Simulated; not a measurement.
# N (P6₃/mmc, No. 194, 4 atoms in the cell; start mp-672233; another form than the element's usual one)

Calculation: PBE0-D3(BJ) (plane waves, PAW).

Cell: relaxed with PBE-D3(BJ): a = b = 3.7912 Å, c = 7.5013 Å, α = β = 90.00°, γ = 120.00°. The N₂ molecules all stand along c in this ordered model; in β-nitrogen, which has the same space group, their orientations are disordered.

| Item | Value |
|---|---|
| lattice energy (per mole of N₂ molecules, against the relaxed free molecule; positive means bound) | 8 kJ/mol |

The computed numbers hold no vibrational or temperature effects.

It cost around 70 core-seconds (rough) of CPU time.

A start named mp-… is a Materials Project structure, which need not be a measured phase.

The program is a code for electronic structure.
